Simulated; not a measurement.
Input file for the program: R-CCSD(T)/aug-cc-pVDZ on CH5N (SMILES CN) with ghost functions, monomers drawn apart or pushed together.

Input:
```yaml
crystal:
  periodic: [false, false, false]
  atoms:
    - {symbol: C, position_ang: [-0.28235628, -0.60096315, -0.16686685]}
    - {symbol: N, position_ang: [0.25922160, 0.61472378, 0.44706474]}
    - {symbol: H, position_ang: [-1.03063703, -1.03298174, 0.49794776]}
    - {symbol: H, position_ang: [0.51842747, -1.33387373, -0.27681043]}
    - {symbol: H, position_ang: [-0.74243522, -0.45189035, -1.15176554]}
    - {symbol: H, position_ang: [-0.46966179, 1.30864798, 0.56599624]}
    - {symbol: H, position_ang: [0.96804064, 1.03219841, -0.14408010]}
basis:
  gaussian:
    orbitals: aug-cc-pVDZ
    ghost_atoms:
      - {symbol: F, position_ang: [-1.08050341, -1.22755131, 3.61081763]}
      - {symbol: C, position_ang: [0.03288322, -0.50652798, 3.95424932]}
      - {symbol: F, position_ang: [-0.36150474, 0.51561288, 4.77124532]}
      - {symbol: H, position_ang: [0.46366240, -0.08879702, 3.04329910]}
      - {symbol: H, position_ang: [0.69969615, -1.16019816, 4.51933705]}
magnetization: {spin_polarized: false}
correlation: {method: ccsd_t, electrons: outside_noble_gas}
scf: {lower_state_search: off}
```

It printed:

```
WARN dft: RAYON_NUM_THREADS=1 ignored (pool sized by the plan → 1); use --threads N
Functional definition: HF
these checks for a lower state are left out or cut short: stability, starts, cluster_reference, orbital_swaps, neighbouring_geometries, increment
integrals: 0.58 GiB planned
1432 factors; integrals over basis functions are off by at most 8.7e-4 eV
mean field: 0.42 GiB planned
mean field evaluation 1: about -2588.9640 eV, gradient 3.2e1 eV
mean field evaluation 2: about -2588.9642 eV, gradient 3.2e1 eV
mean field evaluation 4: about -2591.3415 eV, gradient 2.6e0 eV
mean field evaluation 8: about -2591.3658 eV, gradient 1.6e-1 eV
mean field -2591.36599406 eV, -95.2309437908 hartree, gradient 2.4e-6 eV, S^2 0.000000; 0 other end points of the search recorded, 0 dependent functions left out
2 core orbitals not correlated
reference -2591.36599406 eV, -95.2309437908 hartree; 7, 7 occupied and 169, 169 virtual orbitals, 1432 factors
second order -9.33574640 eV of doubles, -0.00000000 eV of singles
coupled cluster: 1.83 GiB planned
cycle   1  -9.84816832 eV  change   -5.1e-1 eV  update   6.1e-2
cycle   2  -10.09351442 eV  change   -2.5e-1 eV  update   1.8e-2
cycle   3  -10.13494010 eV  change   -4.1e-2 eV  update   7.0e-3
cycle   4  -10.13437381 eV  change    5.7e-4 eV  update   1.8e-3
cycle   5  -10.13448578 eV  change   -1.1e-4 eV  update   6.8e-4
cycle   6  -10.13455883 eV  change   -7.3e-5 eV  update   2.4e-4
cycle   7  -10.13448468 eV  change    7.4e-5 eV  update   9.4e-5
cycle   8  -10.13446942 eV  change    1.5e-5 eV  update   3.7e-5
cycle   9  -10.13446925 eV  change    1.7e-7 eV  update   1.5e-5
perturbative correction -0.29179156 eV, -0.0107231420 hartree
Total energy: -2601.79225487 eV, -95.6141018083 hartree
Checks for a lower state left out: stability, starts, cluster_reference, orbital_swaps, neighbouring_geometries, increment
```

The run converged.

Cost: very roughly 40 core-seconds.
